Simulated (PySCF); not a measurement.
# CH2F2 (difluoromethane): levels of theory compared

We compute a comparison of 6 runs (M06-2X/aug-cc-pVDZ, PBE/aug-cc-pVDZ, SVWN5/aug-cc-pVDZ, r2SCAN/aug-cc-pVDZ, revPBE/aug-cc-pVDZ, wB97X/aug-cc-pVDZ) of CH2F2 (difluoromethane). The job is set up through a Python script.

Program for the calculation: PySCF 2.14.0.

4 further runs of the same task are left out: 4 set aside as unsound or not needed. Runs told in other sessions of the task aren't counted.

### Step 1. The molecule

CH2F2: 5 atoms, total charge 0, spin state singlet. As SMILES, `FCF`. The C2–H5 distance was set to 2.406 Å, away from the relaxed value. At this shape a bond of the SMILES string is far longer than usual.

Bond lengths: F1–C2 1.351 Å, C2–F3 1.351 Å, C2–H4 1.093 Å. Angles: F1–C2–F3 108.6°, F1–C2–H4 108.8°, F3–C2–H4 108.8°.

### Step 2. The energy at M06-2X/aug-cc-pVDZ (run 1)

Input file calc.py:

```python
from pyscf import gto, dft

mol = gto.M(
    atom='''
F   -1.259544  -0.866143   1.452876
C   -0.176144  -1.074243   0.672276
F    0.904256  -1.236543   1.467776
H   -0.328944  -1.990243   0.095076
H    0.165300   0.864200  -0.711100
''',
    basis='aug-cc-pvdz',
    verbose=3,
    charge=0,
    max_memory=1860,
    spin=0,
)

mf = dft.RKS(mol)
mf.xc = 'm06-2x'
mf.conv_tol = 1e-10
mf.grids.level = 5
mf.kernel()
if not mf.converged:
    mf = mf.newton().run(mf.mo_coeff, mf.mo_occ)

etot = mf.e_tot
print('Final energy', etot)
```

The run is started by

```sh
$ OMP_NUM_THREADS=1 python calc.py
```

Log:

```text
converged SCF energy = -238.749318239058
Final energy -238.74931823905797
```

Run time: 7.5 s. Hardware: 1 thread of AMD EPYC 9R45 (Zen 5), shared host; peak memory 0.47 GiB.

### Step 3. A single-point energy at PBE/aug-cc-pVDZ (run 2)

Input file input.py:

```python
from pyscf import gto, dft

system = gto.Mole()
system.atom = '''
F     -2.380193    -1.636773     2.745538
C     -0.332864    -2.030025     1.270418
F      1.708796    -2.336728     2.773695
H     -0.621614    -3.761014     0.179668
H      0.312372     1.633101    -1.343784
'''
system.max_memory = 1860
system.basis = 'aug-cc-pvdz'
system.verbose = 3
system.unit = 'bohr'
system.build()

calc0 = dft.RKS(system)
calc0.xc = 'pbe'
calc0.conv_tol = 1e-10
calc0.grids.level = 5
calc0.kernel()
if not calc0.converged:
    calc0 = calc0.newton().run(calc0.mo_coeff, calc0.mo_occ)

energy = calc0.e_tot
print(f'total energy: {energy:.8f} hartree')
```

The run is started by

```sh
$ OMP_NUM_THREADS=1 python input.py
```

Log:

```text
converged SCF energy = -238.623449236215
total energy: -238.62344924 hartree
```

Wall time 5.4 s (1 thread of AMD EPYC 9R45 (Zen 5), shared host); peak memory 0.42 GiB.

Runs 3 to 5 aren't shown in full; the table further down has their settings and results.

### Step 4. A single-point energy at wB97X/aug-cc-pVDZ (run 6)

Input file calc.py:

```python
from pyscf import gto, dft

mol = gto.M(
    atom='''
F     -1.259544    -0.866143     1.452876
C     -0.176144    -1.074243     0.672276
F      0.904256    -1.236543     1.467776
H     -0.328944    -1.990243     0.095076
H      0.165300     0.864200    -0.711100
''',
    basis='aug-cc-pvdz',
    verbose=4,
    max_memory=1860,
)

mf = dft.RKS(mol)
mf.xc = 'wb97x'
mf.conv_tol = 1e-10
mf.grids.level = 5
mf.kernel()
if not mf.converged:
    mf = mf.newton().run(mf.mo_coeff, mf.mo_occ)

etot = mf.e_tot
print('Final energy', etot)
```

The run is started by

```sh
$ OMP_NUM_THREADS=1 python calc.py
```

Log:

```text
PySCF version 2.14.0

[... 74 lines left out ...]
converged SCF energy = -238.777118039308
Final energy -238.777118039308
```

It took 7.8 s on 1 thread of AMD EPYC 9R45 (Zen 5), shared host; peak memory 0.42 GiB.

### Step 5. The series

| run | level | energy (Eh) | dipole moment (D) | HOMO energy (eV) | LUMO energy (eV) | wall time |
| --- | --- | --- | --- | --- | --- | --- |
| 1 | M06-2X/aug-cc-pVDZ | -238.749318 | 1.52 | -8.58 | -2.89 | 7.5 s |
| 2 | PBE/aug-cc-pVDZ | -238.623449 | 1.51 | -6.57 | -4.41 | 5.4 s |
| 3 | SVWN5/aug-cc-pVDZ | -237.224410 | 1.41 | -6.63 | -4.44 | 3.6 s |
| 4 | r2SCAN/aug-cc-pVDZ | -238.743629 | 1.55 | -6.80 | -4.41 | 8.7 s |
| 5 | revPBE/aug-cc-pVDZ | -238.788074 | 1.55 | -6.54 | -4.38 | 5.7 s |
| 6 | wB97X/aug-cc-pVDZ | -238.777118 | 1.53 | -9.79 | -1.71 | 7.8 s |

### Step 6. Results

| quantity | value |
| --- | --- |
| run 6: total energy | -238.77712 Eh |
| run 6: dipole moment | 1.53 D |
| run 6: HOMO energy | -9.79 eV |
| run 6: LUMO energy | -1.71 eV |
| run 6: HOMO–LUMO gap | 8.09 eV |

In words: The dipole moment (its size) runs from 1.41 D (SVWN5/aug-cc-pVDZ) to 1.55 D (r2SCAN/aug-cc-pVDZ). The HOMO–LUMO gap runs from 2.15 eV (revPBE/aug-cc-pVDZ) to 8.09 eV (wB97X/aug-cc-pVDZ). Totals of different functionals can't be ranked against each other. In all runs a closed-shell determinant meets a far-stretched bond; if it breaks into open shells, such a determinant describes it badly, and no broken-symmetry solution was shown. All runs together took 39 s, the longest 8.7 s.
